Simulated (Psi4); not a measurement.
# CH2N (SMILES C=[N]): U-wB97X-D/cc-pVTZ (sweep point 4)

Aim: the vertical ionisation energy of CH2N at U-wB97X-D/cc-pVTZ (sweep point 4), from 2 runs. 

The results are computed with Psi4 1.11.

4 further runs of the same task are left out: 4 set aside as unsound or not needed.

### Step 1. The system as given

CH2N: 4 atoms, total charge 0, spin state doublet. As SMILES, `C=[N]`. The shape is that of a GFN2-xTB optimisation.

Bond lengths: C1–N2 1.214 Å, C1–H3 1.097 Å, C1–H4 1.097 Å. Angles: N2–C1–H3 123.9°, N2–C1–H4 123.9°, H3–C1–H4 112.2°.

### Step 2. The energy at U-wB97X-D/cc-pVTZ (sweep point 4)

ch2n.dat

```
memory 1.6 GB

molecule {
  0 2
  C      0.002710     0.001910    -0.000060
  N      0.728320     0.589110     0.775720
  H     -0.865040     0.458820    -0.492030
  H      0.134020    -1.049840    -0.283630
  symmetry c1
}

set reference uks
set puream true
set scf_type pk
set dft_radial_points 50
set dft_spherical_points 194
set maxiter 150

result, w = energy('wb97x-d/cc-pVTZ', return_wfn=True)
```

The run is started by

```
$ psi4 -i ch2n.dat -o ch2n.out -n 1
```

ch2n.out:

```text
[...]
  Running in c1 symmetry.
[...]
  Nuclear repulsion =   28.021144462925697
[...]
  Multiplicity = 2
[...]
  Nalpha       = 8
  Nbeta        = 7
[...]
    Number of basis functions: 88
[...]
   @UKS iter   1:   -93.88365714880658   -5.92328e-01   4.88079e-03 DIIS/ADIIS
[...]
   @UKS iter  10:   -93.97779002782725   -3.87516e-08   2.80511e-07 DIIS
[...]
   @S^2 Observed:                7.611205314E-01
[...]
    Orbital Energies [Eh]
    ---------------------
    Alpha Occupied:
       1A    -14.468404     2A    -10.332218     3A     -1.033194
       4A     -0.707163     5A     -0.585736     6A     -0.479055
       7A     -0.447256     8A     -0.347826
    Alpha Virtual:
       9A      0.060883    10A      0.127971    11A      0.185732
      12A      0.230355    13A      0.379056    14A      0.381651
      15A      0.417376    16A      0.500192    17A      0.512803
      18A      0.525183    19A      0.603862    20A      0.615204
      21A      0.622991    22A      0.650265    23A      0.825668
      24A      0.859047    25A      0.934129    26A      0.975937
[...]
  @UKS Final Energy:   -93.97779002782725
   => Energetics <=
    Nuclear Repulsion Energy =             28.0211444629256974
    One-Electron Energy =                -181.6178469211945981
    Two-Electron Energy =                  68.5638744363544532
    DFT Exchange-Correlation Energy =      -8.9447817430776109
    Empirical Dispersion Energy =          -0.0001802628351882
    VV10 Nonlocal Energy =                  0.0000000000000000
    Total Energy =                        -93.9777900278272540
[...]
 Multipole Moments:
 ------------------------------------------------------------------------------------
     Multipole            Electronic (a.u.)      Nuclear  (a.u.)        Total (a.u.)
 ------------------------------------------------------------------------------------
 L = 1.  Multiply by 2.5417464519 to convert [e a0] to [Debye]
 Dipole X            :          0.7302034           -1.3217869           -0.5915835
 Dipole Y            :          0.5904179           -1.0686780           -0.4782601
 Dipole Z            :          0.7739344           -1.4028937           -0.6289593
 Magnitude           :                                                    0.9870631
[...]
```

It took 6.9 s on 1 thread of AMD EPYC 7B13 (Zen 3), shared host; peak memory 0.48 GiB.

### Step 3. The singlet cation

calc.dat

```
memory 1600 mb

molecule {
  1 1
  C      0.002710     0.001910    -0.000060
  N      0.728320     0.589110     0.775720
  H     -0.865040     0.458820    -0.492030
  H      0.134020    -1.049840    -0.283630
  symmetry c1
}

set basis cc-pVTZ
set puream true
set scf_type pk
set dft_radial_points 50
set dft_spherical_points 194

energy('wb97x-d')
print_variables()
```

The run is started by

```
$ psi4 -i calc.dat -o calc.out -n 1
```

calc.out:

```text
[...]
  Running in c1 symmetry.
[...]
  Nuclear repulsion =   28.021144462925697
[...]
  Multiplicity = 1
[...]
  Nalpha       = 7
  Nbeta        = 7
[...]
    Number of basis functions: 88
[...]
   @RKS iter   1:   -93.56547146940339   -2.74143e-01   2.30371e-03 DIIS/ADIIS
[...]
   @RKS iter   8:   -93.59043704637807   -1.23572e-08   1.43974e-07 DIIS
[...]
    Orbital Energies [Eh]
    ---------------------
    Doubly Occupied:
       1A    -14.899677     2A    -10.684837     3A     -1.390276
       4A     -1.034895     5A     -0.903901     6A     -0.827211
       7A     -0.793145
[...]
  @RKS Final Energy:   -93.59043704637807
   => Energetics <=
    Nuclear Repulsion Energy =             28.0211444629256974
    One-Electron Energy =                -176.2076806842802057
    Two-Electron Energy =                  63.3196394994321210
    DFT Exchange-Correlation Energy =      -8.7233600616205038
    Empirical Dispersion Energy =          -0.0001802628351882
    VV10 Nonlocal Energy =                  0.0000000000000000
    Total Energy =                        -93.5904370463780708
[...]
 Multipole Moments:
 ------------------------------------------------------------------------------------
     Multipole            Electronic (a.u.)      Nuclear  (a.u.)        Total (a.u.)
 ------------------------------------------------------------------------------------
 L = 1.  Multiply by 2.5417464519 to convert [e a0] to [Debye]
 Dipole X            :          0.5254006           -1.3217869           -0.7963863
 Dipole Y            :          0.4247356           -1.0686780           -0.6439424
 Dipole Z            :          0.5566554           -1.4028937           -0.8462383
 Magnitude           :                                                    1.3285376
[...]
```

Wall time 5.1 s (1 thread of AMD EPYC 7B13 (Zen 3), shared host); peak memory 0.48 GiB.

### Step 4. Results

Level: U-wB97X-D/cc-pVTZ (sweep point 4).

| quantity | value |
| --- | --- |
| doublet CH2N: total energy | -93.97779 Eh |
| doublet CH2N: dipole moment | 2.51 D |
| doublet CH2N: HOMO energy (highest over α and β) | -9.46 eV |
| doublet CH2N: LUMO energy (lowest over α and β) | -0.51 eV |
| doublet CH2N: dispersion energy | -0.47 kJ/mol |
| doublet CH2N: ⟨S²⟩ | 0.761 |
| singlet cation: total energy | -93.59044 Eh |
| singlet cation: HOMO energy | -21.58 eV |
| singlet cation: LUMO energy | -11.52 eV |
| singlet cation: HOMO–LUMO gap | 10.07 eV |
| singlet cation: dispersion energy | -0.47 kJ/mol |
| vertical ionisation energy (to the singlet cation) | 10.540 eV |

**Reading.** Removing an electron at fixed nuclei costs 10.54 eV (243 kcal/mol). Only the singlet of the ionised species was computed; a triplet could lie lower.
